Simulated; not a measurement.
The volume per atom in a series of structures.

Cell A: BN (Pm-3n), 12 atoms in the cell; this is a structure built by hand that this text hasn't matched to a measured one, k-point mesh 8×8×8 on the run's own vectors.
```yaml
crystal:
  lattice:
    - [4.43965, 0.00000, 0.00000]
    - [0.00000, 4.43965, 0.00000]
    - [0.00000, 0.00000, 4.43965]
  atoms:
    - { symbol: B, position: [0.25000, 0.50000, 0.00000] }
    - { symbol: B, position: [0.75000, 0.50000, 0.00000] }
    - { symbol: B, position: [0.00000, 0.25000, 0.50000] }
    - { symbol: B, position: [0.00000, 0.75000, 0.50000] }
    - { symbol: B, position: [0.50000, 0.00000, 0.25000] }
    - { symbol: B, position: [0.50000, 0.00000, 0.75000] }
    - { symbol: N, position: [0.50000, 0.25000, 0.00000] }
    - { symbol: N, position: [0.50000, 0.75000, 0.00000] }
    - { symbol: N, position: [0.00000, 0.50000, 0.25000] }
    - { symbol: N, position: [0.00000, 0.50000, 0.75000] }
    - { symbol: N, position: [0.25000, 0.00000, 0.50000] }
    - { symbol: N, position: [0.75000, 0.00000, 0.50000] }
```

Cell B: SiC (Pm-3n), 12 atoms in the cell; this is a structure built by hand that this text hasn't matched to a measured one, k-point mesh 6×6×6 on the run's own vectors.
```
CELL_PARAMETERS angstrom
      5.35711     0.00000     0.00000
      0.00000     5.35711     0.00000
      0.00000     0.00000     5.35711
ATOMIC_POSITIONS crystal
  Si 0.25000 0.50000 0.00000
  Si 0.75000 0.50000 0.00000
  Si 0.00000 0.25000 0.50000
  Si 0.00000 0.75000 0.50000
  Si 0.50000 0.00000 0.25000
  Si 0.50000 0.00000 0.75000
  C  0.50000 0.25000 0.00000
  C  0.50000 0.75000 0.00000
  C  0.00000 0.50000 0.25000
  C  0.00000 0.50000 0.75000
  C  0.25000 0.00000 0.50000
  C  0.75000 0.00000 0.50000
```

Cell C: BP (Pm-3n), 12 atoms in the cell; this is a structure built by hand that this text hasn't matched to a measured one, k-point mesh 6×6×6 on the run's own vectors.
```xyz
12
Lattice="5.5929 0.0000 0.0000 0.0000 5.5929 0.0000 0.0000 0.0000 5.5929" Properties=species:S:1:pos:R:3 pbc="T T T"
B      1.3982     2.7964     0.0000
B      4.1947     2.7964     0.0000
B      0.0000     1.3982     2.7964
B      0.0000     4.1947     2.7964
B      2.7964     0.0000     1.3982
B      2.7964     0.0000     4.1947
P      2.7964     1.3982     0.0000
P      2.7964     4.1947     0.0000
P      0.0000     2.7964     1.3982
P      0.0000     2.7964     4.1947
P      1.3982     0.0000     2.7964
P      4.1947     0.0000     2.7964
```

Cell D: AlN (Pm-3n), 12 atoms in the cell; this is a structure built by hand that this text hasn't matched to a measured one, k-point mesh 6×6×6 on the run's own vectors.
```xyz
12
Lattice="5.3717 0.0000 0.0000 0.0000 5.3717 0.0000 0.0000 0.0000 5.3717" Properties=species:S:1:pos:R:3 pbc="T T T"
Al     1.3429     2.6858     0.0000
Al     4.0287     2.6858     0.0000
Al     0.0000     1.3429     2.6858
Al     0.0000     4.0287     2.6858
Al     2.6858     0.0000     1.3429
Al     2.6858     0.0000     4.0287
N      2.6858     1.3429     0.0000
N      2.6858     4.0287     0.0000
N      0.0000     2.6858     1.3429
N      0.0000     2.6858     4.0287
N      1.3429     0.0000     2.6858
N      4.0287     0.0000     2.6858
```

Cell E: GaN (Pm-3n), 12 atoms in the cell; this is a structure built by hand that this text hasn't matched to a measured one, k-point mesh 6×6×6 on the run's own vectors.
```xyz
12
Lattice="5.5721 0.0000 0.0000 0.0000 5.5721 0.0000 0.0000 0.0000 5.5721" Properties=species:S:1:pos:R:3 pbc="T T T"
Ga     1.3930     2.7861     0.0000
Ga     4.1791     2.7861     0.0000
Ga     0.0000     1.3930     2.7861
Ga     0.0000     4.1791     2.7861
Ga     2.7861     0.0000     1.3930
Ga     2.7861     0.0000     4.1791
N      2.7861     1.3930     0.0000
N      2.7861     4.1791     0.0000
N      0.0000     2.7861     1.3930
N      0.0000     2.7861     4.1791
N      1.3930     0.0000     2.7861
N      4.1791     0.0000     2.7861
```

Cell F: ZnO (Pm-3n), 12 atoms in the cell; this is a structure built by hand that this text hasn't matched to a measured one, k-point mesh 6×6×6 on the run's own vectors.
```
ZnO
1.0
    5.65753     0.00000     0.00000
    0.00000     5.65753     0.00000
    0.00000     0.00000     5.65753
Zn O
6 6
Direct
  0.25000   0.50000   0.00000
  0.75000   0.50000   0.00000
  0.00000   0.25000   0.50000
  0.00000   0.75000   0.50000
  0.50000   0.00000   0.25000
  0.50000   0.00000   0.75000
  0.50000   0.25000   0.00000
  0.50000   0.75000   0.00000
  0.00000   0.50000   0.25000
  0.00000   0.50000   0.75000
  0.25000   0.00000   0.50000
  0.75000   0.00000   0.50000
```

Plane-wave PAW calculations with the program, its PAW set soft_1. Each column's cells are at rest at that level. No structure search was made; lower ones may exist. The meshes named are those of the closing points.

Values (Å³):

```tsv
cell	PBE	r2SCAN (own geometry)
A	7.29	7.19
B	12.81	12.57
C	14.58	14.45
D	12.92	12.61
E	14.42	13.94
F	15.09	14.48
```

With PBE the value is lowest for A and highest for F. With r2SCAN (own geometry) the value is lowest for A and highest for F.
